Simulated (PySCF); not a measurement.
Atom-mapped SMILES (the numbers label the heavy atoms): `[F:1][CH2:2][c:3]1[cH:4][cH:5][cH:6][cH:7][cH:8]1`; H(Xn) means a hydrogen on atom n.

One conformer, relativity neglected, rapidly exchanging positions averaged, no solvent model. GFN2-xTB geometry; PBE0/pcSseg-1 with gauge-including orbitals; PySCF 2.14.

References, each an isolated molecule treated in the same way: TMS for $^{13}$C (σ = 186.93 ppm), $^{1}$H (σ = 31.72 ppm); $^{19}$F (σ = 170.95 ppm) vs CFCl3.

| atoms | nucleus | count | δ (ppm) |
| --- | --- | --- | --- |
| C5/C7 | $^{13}$C | 2 | ? |
| H(C6) | $^{1}$H | 1 | 7.57 |
| C2 | $^{13}$C | 1 | 86.8 |
| C6 | $^{13}$C | 1 | 132.4 |
| H(C5)/H(C7) | $^{1}$H | 2 | 7.72 |
| H(C2) | $^{1}$H | 2 | 5.97 |
| C3 | $^{13}$C | 1 | 144.5 |
| C4/C8 | $^{13}$C | 2 | ? |
| F1 | $^{19}$F | 1 | ? |
| H(C4)/H(C8) | $^{1}$H | 2 | 7.58 |

Estimate the values marked ?.

Answers


- C5/C7: 134.1 ppm, aromatic CH; the aromatic region
- C4/C8: 127.9 ppm, aromatic CH; the aromatic region
- F1: -266.1 ppm, fluorine on an sp3 carbon

Shifts are as computed. Against solution values, carbons near 30 ppm lie about +3 ppm off and those near 130 ppm about +5 ppm. Of 1211 compounds with measured shifts, 218 miss one by over three times the rms of a fit or turn the order of signals round; such compounds aren't used in these exercises. Unscaled 19F shifts against computed CFCl3 carry errors that often reach 10 to 50 ppm.

The PBE0/pcSseg-1 NMR shielding run behind this (15 atoms in its input) took 39 s of wall time on one thread (processor not recorded).
